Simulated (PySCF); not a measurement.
Zinc-blende AlN (metastable phase): correlation energy from several methods in one and the same small orbital space (PySCF; 2 atoms at the zone centre, 8 electrons in 58 orbitals, empty ones MP2 natural orbitals of a TZ basis, lattice constant set to 5.037 Å). Its volume lies 53 % above that of the crystal's usual cell. It tests the methods against each other and lies far from the crystal's limit.

```tsv
method	E_corr (eV per atom)	share of CCSDT(Q) (%)	difference (meV)
MP2	-2.9637	77.9	840
CCSD	-3.4625	91.0	341
CCSD(T)	-3.6754	96.6	129
CCSDT	-3.7218	97.8	82
CCSDT(Q)	-3.8039	100.0	0
```

MP2, (T) and (Q) use filled levels shifted down by the Madelung term, which in so small a cell (13.1 eV) is larger than the gap itself (12.0 eV), so these rows hang on it, and with CCSDT(Q) all shares and differences. With unshifted levels CCSD(T) gives -3.8744 and CCSDT(Q) -3.8689 eV per atom, so even their order turns round.

CCSDT(Q) is the highest level reached here, not an exact value.
